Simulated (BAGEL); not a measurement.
# C4H8 (methylcyclopropane) at 6 levels

We compute a comparison of 6 runs (HF/3-21G, HF/def2-SVP, PBE0/6-31G, B3LYP/6-31G*, PBE0/def2-SVP) of C4H8 (methylcyclopropane). 

The calculation is run with BAGEL 1.2.2.

2 further runs of the same task are left out: 2 set aside as unsound or not needed.

## 1. The system as given

C4H8: 12 atoms, total charge 0, spin state singlet. As SMILES, `CC1CC1`. The coordinates come from a PBE0-D4/def2-TZVP relaxation.

Bond lengths: C1–C2 1.501 Å, C2–C3 1.497 Å, C2–C4 1.497 Å, C3–C4 1.501 Å, C1–H5 1.094 Å, C1–H6 1.094 Å, C1–H7 1.094 Å, C2–H8 1.086 Å, C3–H9 1.083 Å, C3–H10 1.084 Å, C4–H11 1.084 Å, C4–H12 1.083 Å. Some angles: C1–C2–C3 120.0°, C1–C2–C4 120.1°, C3–C2–C4 60.2°, C2–C3–C4 59.9°, C2–C4–C3 59.9°, C1–C2–H8 114.8°, C3–C2–H8 115.5°, C4–C2–H8 115.5°, C2–C1–H5 111.4°, C2–C1–H6 111.4°.

## 2. A single-point energy at HF/3-21G (run 1)

File job.json:

```json
{ "bagel" : [

{
  "title" : "molecule",
  "basis" : "3-21g",
  "df_basis" : "qzvpp-jkfit",
  "geometry" : [
    { "atom" : "C", "xyz" : [    -1.75763427,     1.95813421,    -0.83223539 ] },
    { "atom" : "C", "xyz" : [    -0.76137066,    -0.25416816,     0.63816051 ] },
    { "atom" : "C", "xyz" : [     1.97608661,    -0.36963043,     1.34283938 ] },
    { "atom" : "C", "xyz" : [     0.93635929,    -2.13898100,    -0.61434996 ] },
    { "atom" : "H", "xyz" : [    -3.45706497,     1.45433323,    -1.89501736 ] },
    { "atom" : "H", "xyz" : [    -2.23176655,     3.53926806,     0.41120440 ] },
    { "atom" : "H", "xyz" : [    -0.34789858,     2.62804212,    -2.18679107 ] },
    { "atom" : "H", "xyz" : [    -2.06376990,    -1.02290875,     2.02484154 ] },
    { "atom" : "H", "xyz" : [     2.48952520,    -1.14044972,     3.16774790 ] },
    { "atom" : "H", "xyz" : [     3.18059804,     1.15821314,     0.70222223 ] },
    { "atom" : "H", "xyz" : [     1.44205001,    -1.79996413,    -2.57021650 ] },
    { "atom" : "H", "xyz" : [     0.74058367,    -4.11601247,    -0.12415501 ] }
  ]
},

{
  "title" : "hf",
  "df" : false
},

{
  "title" : "print",
  "file" : "orbitals.molden",
  "orbitals" : true
}

]}
```

The run is started by

```sh
$ BAGEL_NUM_THREADS=1 BAGEL job.json > job.out
```

Standard output:

```text
* using 1 threads per process

  ===============================================================
  ===============================================================

  *** Geometry ***

  { "atom" : "C", "xyz" : [     -1.757634,      1.958134,     -0.832235 ] },
  { "atom" : "C", "xyz" : [     -0.761371,     -0.254168,      0.638161 ] },
  { "atom" : "C", "xyz" : [      1.976087,     -0.369630,      1.342839 ] },
  { "atom" : "C", "xyz" : [      0.936359,     -2.138981,     -0.614350 ] },
  { "atom" : "H", "xyz" : [     -3.457065,      1.454333,     -1.895017 ] },
  { "atom" : "H", "xyz" : [     -2.231767,      3.539268,      0.411204 ] },
  { "atom" : "H", "xyz" : [     -0.347899,      2.628042,     -2.186791 ] },
  { "atom" : "H", "xyz" : [     -2.063770,     -1.022909,      2.024842 ] },
  { "atom" : "H", "xyz" : [      2.489525,     -1.140450,      3.167748 ] },
  { "atom" : "H", "xyz" : [      3.180598,      1.158213,      0.702222 ] },
  { "atom" : "H", "xyz" : [      1.442050,     -1.799964,     -2.570216 ] },
  { "atom" : "H", "xyz" : [      0.740584,     -4.116012,     -0.124155 ] },

  Number of auxiliary basis functions:      444

  Since a DF basis is specified, we compute 2- and 3-index integrals:
    o Being stored without compression. Storage requirement is 0.010 GB

  Number of basis functions:       52
  Number of electrons      :       32

    * METHOD: MOLECULE                             0.22

  *** RHF ***

  === Nuclear Repulsion ===
   124.7892406155

      * DIIS with orbital gradients will be used.

  === RHF iteration (3-21g) ===
      0       -141.68619067          0.06118481           0.17
      1       -153.67346405          0.07867390           0.18
      2       -154.95462066          0.03144878           0.17
      3       -155.21560579          0.00419029           0.17
      4       -155.22159493          0.00100052           0.17
      5       -155.22214826          0.00018461           0.16
      6       -155.22216610          0.00003453           0.16
      7       -155.22216680          0.00001225           0.16
      8       -155.22216687          0.00000449           0.12
      9       -155.22216688          0.00000107           0.09
     10       -155.22216688          0.00000038           0.09
     11       -155.22216688          0.00000013           0.08
     12       -155.22216688          0.00000003           0.08
     13       -155.22216688          0.00000001           0.10
     14       -155.22216688          0.00000000           0.08
    * SCF iteration converged.

    * Permanent dipole moment:
           (    0.034776,    -0.012424,    -0.007208) a.u.

    * METHOD: HF                                   2.08

    * METHOD: PRINT                                0.01

  ===============================================================
```

Wall time 2.6 s (1 thread of Intel Xeon Platinum 8488C (Sapphire Rapids), shared host); peak memory 0.08 GiB.

## 3. A single-point energy at HF/def2-SVP (run 2)

File job.json:

```json
{ "bagel": [

{
  "title": "molecule",
  "basis": "svp",
  "df_basis": "qzvpp-jkfit",
  "geometry": [
    { "atom": "C", "xyz": [    -1.75763427,     1.95813421,    -0.83223539 ] },
    { "atom": "C", "xyz": [    -0.76137066,    -0.25416816,     0.63816051 ] },
    { "atom": "C", "xyz": [     1.97608661,    -0.36963043,     1.34283938 ] },
    { "atom": "C", "xyz": [     0.93635929,    -2.13898100,    -0.61434996 ] },
    { "atom": "H", "xyz": [    -3.45706497,     1.45433323,    -1.89501736 ] },
    { "atom": "H", "xyz": [    -2.23176655,     3.53926806,     0.41120440 ] },
    { "atom": "H", "xyz": [    -0.34789858,     2.62804212,    -2.18679107 ] },
    { "atom": "H", "xyz": [    -2.06376990,    -1.02290875,     2.02484154 ] },
    { "atom": "H", "xyz": [     2.48952520,    -1.14044972,     3.16774790 ] },
    { "atom": "H", "xyz": [     3.18059804,     1.15821314,     0.70222223 ] },
    { "atom": "H", "xyz": [     1.44205001,    -1.79996413,    -2.57021650 ] },
    { "atom": "H", "xyz": [     0.74058367,    -4.11601247,    -0.12415501 ] }
  ]
},

{ "title": "hf", "df": false },

{ "title": "print", "file": "orbitals.molden", "orbitals": true }

]}
```

The run is started by

```sh
$ BAGEL_NUM_THREADS=1 BAGEL job.json > job.out
```

Standard output:

```text
* using 1 threads per process

  ===============================================================
  ===============================================================

  *** Geometry ***

  { "atom" : "C", "xyz" : [     -1.757634,      1.958134,     -0.832235 ] },
  { "atom" : "C", "xyz" : [     -0.761371,     -0.254168,      0.638161 ] },
  { "atom" : "C", "xyz" : [      1.976087,     -0.369630,      1.342839 ] },
  { "atom" : "C", "xyz" : [      0.936359,     -2.138981,     -0.614350 ] },
  { "atom" : "H", "xyz" : [     -3.457065,      1.454333,     -1.895017 ] },
  { "atom" : "H", "xyz" : [     -2.231767,      3.539268,      0.411204 ] },
  { "atom" : "H", "xyz" : [     -0.347899,      2.628042,     -2.186791 ] },
  { "atom" : "H", "xyz" : [     -2.063770,     -1.022909,      2.024842 ] },
  { "atom" : "H", "xyz" : [      2.489525,     -1.140450,      3.167748 ] },
  { "atom" : "H", "xyz" : [      3.180598,      1.158213,      0.702222 ] },
  { "atom" : "H", "xyz" : [      1.442050,     -1.799964,     -2.570216 ] },
  { "atom" : "H", "xyz" : [      0.740584,     -4.116012,     -0.124155 ] },

  Number of auxiliary basis functions:      444

  Since a DF basis is specified, we compute 2- and 3-index integrals:
    o Being stored without compression. Storage requirement is 0.033 GB

  Number of basis functions:       96
  Number of electrons      :       32

    * METHOD: MOLECULE                             0.33

  *** RHF ***

  === Nuclear Repulsion ===
   124.7892406155

      * DIIS with orbital gradients will be used.

  === RHF iteration (svp) ===
      0       -134.50228773          0.05639947           0.86
      1       -152.03713040          0.07900022           0.77
      2       -155.16447288          0.03838970           0.94
      3       -155.87229755          0.01497603           1.45
      4       -155.98191732          0.00306217           1.43
      5       -155.98694834          0.00041757           1.43
      6       -155.98707937          0.00008315           1.41
      7       -155.98708441          0.00002321           1.37
      8       -155.98708482          0.00000517           1.33
      9       -155.98708485          0.00000132           1.34
     10       -155.98708486          0.00000023           1.04
     11       -155.98708486          0.00000009           0.65
     12       -155.98708486          0.00000003           0.97
     13       -155.98708486          0.00000001           1.04
    * SCF iteration converged.

    * Permanent dipole moment:
           (    0.047137,    -0.018075,    -0.008683) a.u.

    * METHOD: HF                                  16.37

    * METHOD: PRINT                                0.03

  ===============================================================
```

It took 17 s on 1 thread of Intel Xeon Platinum 8488C (Sapphire Rapids), shared host; peak memory 0.08 GiB.

Runs 3 to 5 aren't shown in full; the table further down has their settings and results.

## 4. Energy and forces at PBE0/def2-SVP (density fitting with qzvpp-jkfit) (run 6)

File calc.json:

```json
{ "bagel" : [

{
  "title" : "molecule",
  "basis" : "svp",
  "df_basis" : "qzvpp-jkfit",
  "angstrom" : true,
  "geometry" : [
    { "atom" : "C", "xyz" : [   -0.930100,    1.036200,   -0.440400 ] },
    { "atom" : "C", "xyz" : [   -0.402900,   -0.134500,    0.337700 ] },
    { "atom" : "C", "xyz" : [    1.045700,   -0.195600,    0.710600 ] },
    { "atom" : "C", "xyz" : [    0.495500,   -1.131900,   -0.325100 ] },
    { "atom" : "H", "xyz" : [   -1.829400,    0.769600,   -1.002800 ] },
    { "atom" : "H", "xyz" : [   -1.181000,    1.872900,    0.217600 ] },
    { "atom" : "H", "xyz" : [   -0.184100,    1.390700,   -1.157200 ] },
    { "atom" : "H", "xyz" : [   -1.092100,   -0.541300,    1.071500 ] },
    { "atom" : "H", "xyz" : [    1.317400,   -0.603500,    1.676300 ] },
    { "atom" : "H", "xyz" : [    1.683100,    0.612900,    0.371600 ] },
    { "atom" : "H", "xyz" : [    0.763100,   -0.952500,   -1.360100 ] },
    { "atom" : "H", "xyz" : [    0.391900,   -2.178100,   -0.065700 ] }
  ]
},
{
  "title" : "force",
  "method" : [
    { "title" : "ks", "xc_func" : "pbe0" }
  ]
}

]}
```

The run is started by

```sh
$ BAGEL_NUM_THREADS=1 BAGEL calc.json > calc.out
```

Standard output:

```text
* using 1 threads per process

  ===============================================================
  ===============================================================

  *** Geometry ***

  { "atom" : "C", "xyz" : [     -1.757634,      1.958134,     -0.832235 ] },
  { "atom" : "C", "xyz" : [     -0.761371,     -0.254168,      0.638161 ] },
  { "atom" : "C", "xyz" : [      1.976087,     -0.369630,      1.342839 ] },
[... 8 lines of this table left out ...]
  { "atom" : "H", "xyz" : [      0.740584,     -4.116012,     -0.124155 ] },

  Number of auxiliary basis functions:      444

  Since a DF basis is specified, we compute 2- and 3-index integrals:
    o Being stored without compression. Storage requirement is 0.033 GB

  Number of basis functions:       96
  Number of electrons      :       32

    * METHOD: MOLECULE                             0.23

  The gradients will be computed analytically.

  *** Kohn-Sham DFT ***

    * Removing 24210 points whose weight is below 1.00e-10
    * Grid points: 154662

  === Nuclear Repulsion ===
   124.7892405272

       - DIIS with orbital gradients will be used.

  === KS iteration (pbe0 / svp) ===
      0       -119.56628026          0.13578700           0.90
      1        -94.57801618          0.16285843           0.78
      2       -117.70621450          0.15833414           0.59
[... 15 lines of this table left out ...]
     18       -156.90570332          0.00000000           0.60
    * SCF iteration converged.

    * Permanent dipole moment:
           (    0.049945,    -0.021335,    -0.007253) a.u.

  * Nuclear energy gradient

    o Atom   0
        x         -0.0006572781
        y          0.0026976607
        z         -0.0020283232
    o Atom   1
        x         -0.0029025079
        y         -0.0020388644
        z          0.0033613719
    o Atom   2
        x          0.0038024629
        y          0.0025578579
        z          0.0031263585
    o Atom   3
        x          0.0000371984
        y         -0.0039508884
        z         -0.0038816219
    o Atom   4
        x          0.0045882756
        y          0.0010892837
        z          0.0028775165
    o Atom   5
        x          0.0014056918
        y         -0.0043578565
        z         -0.0031572625
    o Atom   6
        x         -0.0033575063
        y         -0.0020514195
        z          0.0036421434
    o Atom   7
        x          0.0046781975
        y          0.0024691913
        z         -0.0047236763
    o Atom   8
        x         -0.0019718073
        y          0.0024683673
        z         -0.0065901607
    o Atom   9
        x         -0.0045469826
        y         -0.0053460871
        z          0.0018863810
    o Atom  10
        x         -0.0018311437
        y         -0.0007219611
        z          0.0069482413
    o Atom  11
        x          0.0007643389
        y          0.0071943960
        z         -0.0014670073
  * Gradient computed with                              8.17

    * METHOD: FORCE                               21.51

  ===============================================================
```

Wall time 22 s (1 thread of Intel Xeon Platinum 8488C (Sapphire Rapids), shared host); peak memory 1.5 GiB.

## 5. Overview of the runs

```tsv
run	level	integral approximation	task	energy (Eh)	dipole moment (D)	wall time
1	HF/3-21G	none	energy	-155.222167	0.10	2.6 s
2	HF/def2-SVP	none	energy	-155.987085	0.13	17 s
3	PBE0/6-31G (density fitting with qzvpp-jkfit)	qzvpp-jkfit	gradient	-156.973211	0.13	16 s
4	B3LYP/6-31G* (density fitting with qzvpp-jkfit, spherical functions)	qzvpp-jkfit	gradient	-157.208900	0.11	21 s
5	B3LYP/6-31G* (density fitting with qzvpp-jkfit, Cartesian functions)	qzvpp-jkfit	gradient	-157.211610	0.11	20 s
6	PBE0/def2-SVP (density fitting with qzvpp-jkfit)	qzvpp-jkfit	gradient	-156.905703	0.14	22 s
```

## 6. Results

| quantity | value |
| --- | --- |
| run 6: total energy | -156.90570 Eh |
| run 6: dipole moment | 0.14 D |
| run 6: largest force on an atom | 0.380 eV/Å |

In words: The dipole moment (its size) runs from 0.10 D (HF/3-21G) to 0.14 D (PBE0/def2-SVP). The two ends differ in method and basis. Totals of different functionals can't be ranked against each other. All runs together took 99 s, the longest 22 s.
